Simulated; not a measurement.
SiSe2 (Ibam, No. 72) was calculated with r²SCAN+SOC (PAW).

Settings: plane-wave cutoff 560 eV, 8×8×8 k mesh, Fermi–Dirac smearing 0.01 eV, PAW data made under PBE.

Cell (measured lattice):

```xyz
6
Lattice="-2.9990 4.8345 2.9255 2.9990 -4.8345 2.9255 2.9990 4.8345 -2.9255" Properties=species:S:1:pos:R:3 pbc="T T T"
Si     0.0000     0.0000     4.3882
Si     0.0000     0.0000     1.4627
Se     1.2692     1.1932     0.0000
Se     1.7298     3.6413     2.9255
Se     1.2692    -1.1932     2.9255
Se     1.7298     6.0277     0.0000
```

Q: Predict the band gap, smallest direct gap on the k points sampled and Γ–Γ gap.

A: 
- band gap: 2.14 eV (indirect)
- smallest direct gap on the k points sampled: 2.35 eV
- Γ–Γ gap: 3.65 eV

Note: cell and atoms aren't relaxed at this level (largest force component 0.12 eV/Å, pressure 1.1 GPa).

The computed numbers hold no vibrational or temperature effects.

It cost roughly 29 core-minutes of CPU time.
